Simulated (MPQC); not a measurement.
# C3H6O2 (SMILES CCOC=O): a chain of runs

Aim: the energy (singlet C3H6O2, HF/4-31G), then a single-point energy (singlet C3H6O2, HF/4-31G), then the energy (singlet C3H6O2, HF/4-31G), then the energy (singlet C3H6O2, HF/4-31G), then a single-point energy (singlet C3H6O2, HF/4-31G) of C3H6O2. 

The results are computed with MPQC 2.3.1.

### Step 1. The structure to begin with

C3H6O2 has 11 atoms, charge 0, and is taken as a singlet. As SMILES, `CCOC=O`. One bond was lengthened or shortened from a relaxed shape.

Bond lengths: C1–C2 1.508 Å, C2–O3 1.438 Å, O3–C4 1.329 Å, C4–O5 1.197 Å, C1–H6 1.092 Å, C1–H7 1.091 Å, C1–H8 1.092 Å, C2–H9 1.091 Å, C2–H10 1.090 Å, C4–H11 1.155 Å. Some angles: C1–C2–O3 111.3°, C2–O3–C4 116.4°, O3–C4–O5 126.3°, C1–C2–H9 111.3°, C1–C2–H10 111.5°, O3–C2–H9 108.7°, O3–C2–H10 104.4°, C2–C1–H6 109.6°, C2–C1–H7 110.8°, C2–C1–H8 110.9°.

### Step 2. A single-point energy at HF/4-31G (Cartesian functions) (run 1)

File run.in:

```
% job: C3H6O2
checkpoint: no
basis: 4-31G
method: RHF
charge: 0
memory: 1000000000
optimize: no
molecule: (angstrom)
  C     -0.269926    -0.530995     1.278374
  C      0.190374     0.658005     0.472174
  O     -0.461126     0.705405    -0.809026
  C      0.086874    -0.020895    -1.778126
  O      1.067874    -0.700295    -1.687026
  H      0.186174    -0.500695     2.270574
  H      0.024874    -1.463995     0.796574
  H     -1.354726    -0.521395     1.400274
  H      1.270074     0.636205     0.315974
  H     -0.085126     1.597505     0.951774
  H     -0.534200     0.107100    -2.743600
symmetry: auto
```

Launch:

```bash
$ mpqc run.in > run.out
```

The log of the run:

```text
MPQC: Massively Parallel Quantum Chemistry
[...]
      CLSCF::init: total charge = 0
[...]
      nbasis = 31
[...]
      iter     1 energy = -262.4741678609 delta = 3.24002e-01
[...]
  LUMO is    21   A =   0.171315
  total scf energy = -266.4206750994
Value of the MolecularEnergy: -266.4206750994
[...]
      symmetry = c1
[...]
```

Wall time 2.9 s (1 thread of Arm Neoverse V1, shared host); peak memory 0.12 GiB.

### Step 3. The distorted shape: the energy at HF/4-31G (Cartesian functions) (run 2)

File job.in:

```
% RHF/4-31G
multiplicity: 1
molecule: (angstrom)
  C     -0.240353    -0.537089     1.324345
  C      0.219947     0.651911     0.518145
  O     -0.431553     0.699311    -0.763055
  C      0.116447    -0.026989    -1.732155
  O      1.097447    -0.706389    -1.641055
  H      0.215747    -0.506789     2.316545
  H      0.054447    -1.470089     0.842545
  H     -1.325153    -0.527489     1.446245
  H      1.299647     0.630111     0.361945
  H     -0.055553     1.591411     0.997745
  H     -0.534200     0.107100    -2.743600
symmetry: auto
method: RHF
checkpoint: no
basis: 4-31G
optimize: no
memory: 1000000000
```

Launch:

```bash
$ mpqc -o job.out job.in
```

The log of the run:

```text
MPQC: Massively Parallel Quantum Chemistry
[...]
      CLSCF::init: total charge = 0
[...]
      nbasis = 31
[...]
      iter     1 energy = -262.4619535168 delta = 3.24159e-01
[...]
  LUMO is    21   A =   0.171159
  total scf energy = -266.4146939180
Value of the MolecularEnergy: -266.4146939180
[...]
      symmetry = c1
[...]
```

Wall time 2.9 s (1 thread of Arm Neoverse V1, shared host); peak memory 0.12 GiB.

### Step 4. The distorted shape: the energy at HF/4-31G (Cartesian functions) (run 3)

File run.in:

```
% C3H6O2 RHF
method: RHF
optimize: no
memory: 1000000000
molecule: (angstrom)
  C        0.055425      -0.598045       1.784138
  C        0.515725       0.590955       0.977938
  O       -0.135775       0.638355      -0.303262
  C        0.412225      -0.087945      -1.272362
  O        1.393225      -0.767345      -1.181262
  H        0.511525      -0.567745       2.776338
  H        0.350225      -1.531045       1.302338
  H       -1.029375      -0.588445       1.906038
  H        1.595425       0.569155       0.821738
  H        0.240225       1.530455       1.457538
  H       -0.534200       0.107100      -2.743600
symmetry: auto
checkpoint: no
basis: 4-31G
charge: 0
```

Launch:

```bash
$ mpqc run.in > run.out
```

The log of the run:

```text
MPQC: Massively Parallel Quantum Chemistry
[...]
      CLSCF::init: total charge = 0
[...]
      nbasis = 31
[...]
      iter     1 energy = -262.2044750820 delta = 3.27427e-01
[...]
  LUMO is    21   A =   0.095071
  total scf energy = -266.3129314719
Value of the MolecularEnergy: -266.3129314719
[...]
      symmetry = c1
[...]
```

Wall time 2.9 s (1 thread of Arm Neoverse V1, shared host); peak memory 0.12 GiB.

### Step 5. The distorted shape: the energy at HF/4-31G (Cartesian functions) (run 4)

File mol.in:

```
% C3H6O2 HF
optimize: no
molecule: (angstrom)
  C  0.173714 -0.622423 1.968022
  C  0.634014 0.566577 1.161822
  O  -0.017486 0.613977 -0.119378
  C  0.530514 -0.112323 -1.088478
  O  1.511514 -0.791723 -0.997378
  H  0.629814 -0.592123 2.960222
  H  0.468514 -1.555423 1.486222
  H  -0.911086 -0.612823 2.089922
  H  1.713714 0.544777 1.005622
  H  0.358514 1.506077 1.641422
  H  -0.534200 0.107100 -2.743600
charge: 0
basis: 4-31G
method: HF
memory: 1000000000
symmetry: auto
checkpoint: no
```

Launch:

```bash
$ mpqc mol.in > mol.out
```

The log of the run:

```text
MPQC: Massively Parallel Quantum Chemistry
[...]
      CLSCF::init: total charge = 0
[...]
      nbasis = 31
[...]
      iter     1 energy = -262.0637020778 delta = 3.29406e-01
[...]
  LUMO is    21   A =   0.052213
  total scf energy = -266.2735110110
Value of the MolecularEnergy: -266.2735110110
[...]
      symmetry = c1
[...]
```

It took 2.8 s on 1 thread of Arm Neoverse V1, shared host; peak memory 0.12 GiB.

### Step 6. The distorted shape: the energy at HF/4-31G (Cartesian functions) (run 5)

File input.in:

```
% C3H6O2
symmetry: auto
basis: 4-31G
memory: 1000000000
checkpoint: no
method: HF
charge: 0
molecule: (angstrom)
  C      0.528583    -0.695557     2.519674
  C      0.988883     0.493443     1.713474
  O      0.337383     0.540843     0.432274
  C      0.885383    -0.185457    -0.536826
  O      1.866383    -0.864857    -0.445726
  H      0.984683    -0.665257     3.511874
  H      0.823383    -1.628557     2.037874
  H     -0.556217    -0.685957     2.641574
  H      2.068583     0.471643     1.557274
  H      0.713383     1.432943     2.193074
  H     -0.534200     0.107100    -2.743600
```

Launch:

```bash
$ mpqc input.in > input.out
```

The log of the run:

```text
MPQC: Massively Parallel Quantum Chemistry
[...]
      CLSCF::init: total charge = 0
[...]
      nbasis = 31
[...]
      iter     1 energy = -261.7903730441 delta = 3.32705e-01
[...]
  LUMO is    21   A =  -0.032191
  total scf energy = -266.1815384832
Value of the MolecularEnergy: -266.1815384832
[...]
      symmetry = c1
[...]
```

It took 2.8 s on 1 thread of Arm Neoverse V1, shared host; peak memory 0.12 GiB.

### Step 7. Summary of results

| quantity | value |
| --- | --- |
| run 1, HF/4-31G: total energy | -266.42068 Eh |
| run 1, HF/4-31G: HOMO energy | -12.38 eV |
| run 1, HF/4-31G: LUMO energy | 4.66 eV |
| run 1, HF/4-31G: HOMO–LUMO gap | 17.04 eV |
| distorted shape, run 2: total energy | -266.41469 Eh |
| distorted shape, run 2: HOMO energy | -12.33 eV |
| distorted shape, run 2: LUMO energy | 4.66 eV |
| distorted shape, run 2: HOMO–LUMO gap | 16.99 eV |
| distorted shape, run 3: total energy | -266.31293 Eh |
| distorted shape, run 3: HOMO energy | -11.07 eV |
| distorted shape, run 3: LUMO energy | 2.59 eV |
| distorted shape, run 3: HOMO–LUMO gap | 13.66 eV |
| distorted shape, run 4: total energy | -266.27351 Eh |
| distorted shape, run 4: HOMO energy | -10.39 eV |
| distorted shape, run 4: LUMO energy | 1.42 eV |
| distorted shape, run 4: HOMO–LUMO gap | 11.82 eV |
| distorted shape, run 5: total energy | -266.18154 Eh |
| distorted shape, run 5: HOMO energy | -8.68 eV |
| distorted shape, run 5: LUMO energy | -0.88 eV |
| distorted shape, run 5: HOMO–LUMO gap | 7.81 eV |

**Reading.** One bond (distorted shape, run 5) is far stretched, which a spin-restricted single reference describes badly; a broken-symmetry solution may lie lower.
